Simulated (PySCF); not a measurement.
Donors bound to Al(CH3)3. All species are isolated molecules in the gas phase. One relaxed conformer stands for each flexible species; it need not be the lowest. Strings in code marks are SMILES.

The numbers are results of B3LYP-D3(BJ)/def2-TZVP // PBE0-D3(BJ)/def2-SVP run with PySCF, not measurements. All candidates: neutral, multiplicity 1. B3LYP has the VWN-RPA correlation part, as in Gaussian. Excitations are Tamm–Dancoff values on a coarser integration grid. The basis has no diffuse functions, so Rydberg states are missing or too high.

* **dipole moment**: 6.11 D
* **S1 excitation (TDA)**: 4.09 eV
* **HOMO**: -6.55 eV

Q: Name which member has these values.
A. `CSC`
B. [Al(CH3)3(NCH)]
C. `CC#N`
D. [Al(CH3)3(CH3CN)]

A: B, [Al(CH3)3(NCH)]. The others give `CC#N`: 4.01 D, 7.73 eV, -9.19 eV; [Al(CH3)3(CH3CN)]: 7.91 D, 4.52 eV, -6.32 eV; `CSC`: 1.51 D, 5.40 eV, -6.03 eV
